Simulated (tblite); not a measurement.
Potential energy surface of H₂Li, doublet: collinear Li-H-H surface. Scanned: Li-H distance and H-H distance.

Cartesian coordinates as functions of the variables (Å; names that start with a are angles):
```
Li  0  0  -r1
H  0  0  0
H  0  0  r2
```

Calculation: GFN2-xTB, 300 K electronic temperature run with tblite.

Energy in kJ/mol above the lowest grid point; x is the Li-H distance (Å), y the H-H distance (Å).

```
y \ x   1.36  1.47  1.60  1.73  1.87  2.03  2.21   2.40   2.64   2.96   3.36   3.92   4.64
-----  -----  ----  ----  ----  ----  ----  ----  -----  -----  -----  -----  -----  -----
2.15     0.8   3.0  11.7  24.3  40.2  58.1  80.6  106.8  139.9  181.9  228.2  277.9  317.3
1.81     0.0   1.0   8.1  18.8  32.4  47.7  67.0   89.7  118.5  155.1  195.5  239.3  274.5
1.55     6.2   5.2   9.8  17.8  28.4  40.2  55.5   74.1   98.0  128.7  163.1  201.0  232.0
1.37    15.6  12.6  14.7  20.1  27.9  36.6  48.5   63.4   82.7  108.1  137.1  169.5  196.2
1.22    26.4  21.4  21.1  24.1  29.3  35.2  43.7   54.9   69.7   89.5  112.6  138.9  160.3
1.11    34.3  28.0  25.9  27.3  30.7  34.5  40.5   48.8   59.8   74.9   92.7  113.1  129.3
1.02    39.5  32.1  28.9  29.1  31.2  33.6  37.7   43.6   51.5   62.4   75.6   90.7  102.3
0.94    42.8  34.6  30.5  29.9  31.1  32.7  35.2   39.3   44.6   52.0   61.2   71.9   80.1
0.87    45.7  36.8  32.0  30.9  31.8  33.0  34.9   37.5   41.0   45.8   51.8   59.3   65.3
0.80    50.0  40.5  35.4  34.2  35.2  36.4  38.1   40.0   42.2   45.0   48.7   53.5   57.8
0.74    58.6  48.5  42.9  41.7  43.0  44.6  46.0   47.5   48.9   50.6   52.9   56.3   59.5
0.68    78.2  67.3  61.1  59.6  60.9  62.6  64.0   65.1   66.0   66.9   68.3   70.5   73.0
0.63   108.1  96.5  89.8  87.7  88.8  90.3  91.5   92.3   92.9   93.4   94.2   95.7   97.7
```

Points that lie below all their neighbours on the grid: x = 1.36, y = 1.81 on the edge of the grid (0.0 kJ/mol).
